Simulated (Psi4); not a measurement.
# UPBE0/6-311+G(d,p) (sweep point 7) run of AlF2 (SMILES [F][Al][F])

Aim: the vertical electron affinity of AlF2 at UPBE0/6-311+G** (sweep point 7), from 2 runs. 

The calculation is run with Psi4 1.11.

## (1) The molecule

The species is AlF2 (3 atoms), meant as a doublet with charge 0. As SMILES, `[F][Al][F]`. The coordinates come from a PBE0-D4/def2-TZVP relaxation.

Bond lengths: F1–Al2 1.647 Å, Al2–F3 1.647 Å. Angles: F1–Al2–F3 119.7°.

## (2) The energy at UPBE0/6-311+G(d,p) (sweep point 7)

The input, alf2.dat:

```
memory 1600 mb

molecule {
  0 2
  F      0.533000    -1.361200     0.136400
  Al     0.388700     0.275400     0.245200
  F     -0.932500     1.021000    -0.394800
  symmetry c1
}

set {
  basis 6-311+G**
  reference uks
  puream true
  scf_type pk
  dft_radial_points 99
  dft_spherical_points 590
  maxiter 150
}

energy_value, wavefunction = energy('pbe0', return_wfn=True)
```

Launch:

```sh
psi4 -n 1 alf2.dat alf2.out
```

alf2.out:

```text
[...]
  Running in c1 symmetry.
[...]
  Nuclear repulsion =   90.260752901983039
[...]
  Multiplicity = 2
[...]
  Nalpha       = 16
  Nbeta        = 15
[...]
    Number of basis functions: 74
[...]
   @UKS iter   1:  -441.81141739196102   -5.42383e-01   9.87783e-03 ADIIS/DIIS
[...]
   @UKS iter   8:  -441.98007981082787   -1.37780e-08   5.71573e-07 DIIS
[...]
   @S^2 Observed:                7.509997308E-01
[...]
    Orbital Energies [Eh]
    ---------------------
    Alpha Occupied:
       1A    -56.213662     2A    -24.748707     3A    -24.748674
       4A     -4.243618     5A     -2.775429     6A     -2.773407
       7A     -2.771720     8A     -1.202529     9A     -1.194845
      10A     -0.515429    11A     -0.479880    12A     -0.453300
      13A     -0.449781    14A     -0.435999    15A     -0.429458
      16A     -0.264546
    Alpha Virtual:
      17A     -0.059613    18A      0.007227    19A      0.010341
      20A      0.024595    21A      0.048422    22A      0.080088
      23A      0.081158    24A      0.204714    25A      0.212016
[...]
  @UKS Final Energy:  -441.98007981082787
   => Energetics <=
    Nuclear Repulsion Energy =             90.2607529019830395
    One-Electron Energy =                -796.2439753094326989
    Two-Electron Energy =                 293.8025551115361509
    DFT Exchange-Correlation Energy =     -29.7994125149144402
    Empirical Dispersion Energy =           0.0000000000000000
    VV10 Nonlocal Energy =                  0.0000000000000000
    Total Energy =                       -441.9800798108278741
[...]
 Multipole Moments:
 ------------------------------------------------------------------------------------
     Multipole            Electronic (a.u.)      Nuclear  (a.u.)        Total (a.u.)
 ------------------------------------------------------------------------------------
 L = 1.  Multiply by 2.5417464519 to convert [e a0] to [Debye]
 Dipole X            :          0.5089831            0.1678201            0.6768033
 Dipole Y            :          0.3274065            0.1079606            0.4353671
 Dipole Z            :          0.0000000           -0.0000000            0.0000000
 Magnitude           :                                                    0.8047404
[...]
```

Run time: 15 s. Hardware: 1 thread of Intel Xeon Platinum 8175M at 2.50GHz (Skylake/Cascade Lake), shared host; peak memory 0.54 GiB.

## (3) The singlet anion at the same level

The input, calc.inp:

```
memory 1600 MB

molecule {
  -1 1
  F      0.533000    -1.361200     0.136400
  Al     0.388700     0.275400     0.245200
  F     -0.932500     1.021000    -0.394800
  symmetry c1
}

set globals {
  puream true
  scf_type pk
  dft_radial_points 99
  dft_spherical_points 590
}

result, w = energy('pbe0/6-311+G**', return_wfn=True)
print_variables()
```

Launch:

```sh
psi4 -n 1 calc.inp calc.out
```

calc.out:

```text
[...]
  Running in c1 symmetry.
[...]
  Nuclear repulsion =   90.260752901983039
[...]
  Multiplicity = 1
[...]
  Nalpha       = 16
  Nbeta        = 16
[...]
    Number of basis functions: 74
[...]
   @RKS iter   1:  -441.82037452247778   -5.51340e-01   1.07044e-02 DIIS/ADIIS
[...]
   @RKS iter   8:  -442.04061296505307   -2.85200e-09   3.01026e-07 DIIS
[...]
    Orbital Energies [Eh]
    ---------------------
    Doubly Occupied:
       1A    -55.937072     2A    -24.528626     3A    -24.528615
       4A     -3.967806     5A     -2.498844     6A     -2.498210
       7A     -2.496057     8A     -0.983600     9A     -0.976304
      10A     -0.294841    11A     -0.261989    12A     -0.237934
      13A     -0.236220    14A     -0.223347    15A     -0.216474
      16A      0.006226
[...]
  @RKS Final Energy:  -442.04061296505307
   => Energetics <=
    Nuclear Repulsion Energy =             90.2607529019830395
    One-Electron Energy =                -803.5647091892558365
    Two-Electron Energy =                 301.2105057694090533
    DFT Exchange-Correlation Energy =     -29.9471624471893954
    Empirical Dispersion Energy =           0.0000000000000000
    VV10 Nonlocal Energy =                  0.0000000000000000
    Total Energy =                       -442.0406129650530715
[...]
 Multipole Moments:
 ------------------------------------------------------------------------------------
     Multipole            Electronic (a.u.)      Nuclear  (a.u.)        Total (a.u.)
 ------------------------------------------------------------------------------------
 L = 1.  Multiply by 2.5417464519 to convert [e a0] to [Debye]
 Dipole X            :         -1.1428387            0.1678201           -0.9750185
 Dipole Y            :         -0.7351927            0.1079606           -0.6272321
 Dipole Z            :          0.0000000           -0.0000000            0.0000000
 Magnitude           :                                                    1.1593451
[...]
```

It took 11 s on 1 thread of Intel Xeon Platinum 8175M at 2.50GHz (Skylake/Cascade Lake), shared host; peak memory 0.54 GiB.

## (4) What came out

At UPBE0/6-311+G** (sweep point 7):

```
                                                            quantity          value
                                          doublet AlF2: total energy  -441.98008 Eh
                                         doublet AlF2: dipole moment         2.05 D
                    doublet AlF2: HOMO energy (highest over α and β)       -7.20 eV
                     doublet AlF2: LUMO energy (lowest over α and β)       -3.51 eV
                                                  doublet AlF2: ⟨S²⟩          0.751
                                         singlet anion: total energy  -442.04061 Eh
                                          singlet anion: HOMO energy        0.17 eV
                                          singlet anion: LUMO energy        3.53 eV
singlet anion: HOMO–LUMO gap (to an unbound level, set by the basis)        3.36 eV
                   vertical electron affinity (to the singlet anion)       1.647 eV
```

At fixed nuclei the extra electron is bound by 1.65 eV (38 kcal/mol). The HOMO (singlet anion) lies at positive energy, 0.17 eV; only total energies tell whether the electron is bound.
